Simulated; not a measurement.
Two isomers of C3H5N: A = `CC1C=N1`, B = `C#CNC`.

Gas-phase electronic energies from the program, PBE0-D4/def2-TZVP geometries. CCSD(T)/CBS is the MP2 limit (def2-TZVPP, def2-QZVPP) plus CCSD(T) − MP2 in def2-TZVPP, frozen cores. DFT in def2-TZVPP. B3LYP here is the variant with VWN-RPA as its local correlation; programs differ in this.

(1) Which is lower in electronic energy at CCSD(T)/CBS, and by how much? (An estimate is asked.)

(2) Give E(B) − E(A) in kcal/mol with MP2/def2-TZVPP, B3LYP, HF/def2-TZVPP, CCSD(T)/def2-TZVPP, PBE0-D4, CCSD/def2-TZVPP, ωB97M-V. (An estimate is asked.)

(3) Does the order hold for the free energy at 298.15 K (harmonic terms from PBE0-D4)? (Estimate.)

Largest T1 diagnostic: 0.012.

Results:

(1) The calculation gave: A, by 3.9 kcal/mol.

(2) The program gave: MP2/def2-TZVPP 4.6, B3LYP 0.9, HF/def2-TZVPP -1.0, CCSD(T)/def2-TZVPP 5.0, PBE0-D4 5.3, CCSD/def2-TZVPP 4.1, ωB97M-V 4.2. The order is the other way round with HF/def2-TZVPP.

(3) The calculation gave: Yes: G(B) − G(A) = +3.5 kcal/mol.

Leaving LDA and LC-ωPBE aside and taking each functional with its dispersion term where it has one, the values, not all of them listed here, spread over 6.1 kcal/mol, from BHLYP-D4 to B97M-V. LDA lies −1.7 kcal/mol from PBE without D4. At CCSD(T), def2-SVP lies +3.5 kcal/mol from the extrapolated value and def2-TZVPP +1.0 kcal/mol.

Wall-clock times of runs on species here (9 atoms): BHLYP-D4/def2-TZVPP single point (2 runs), 2.1 to 2.5 s each; CCSD(T)/def2-SVP single point (2 runs), 2.5 to 2.6 s each; PBE0-D4/def2-TZVP relaxation (2 runs), 15 to 18 s each; PBE0-D4/def2-TZVP vibrational analysis (2 runs), 85 to 97 s each. They ran on 2 threads of Arm Neoverse V1 (where recorded). Some hosts were shared, so the times are rough. The program was a development build.
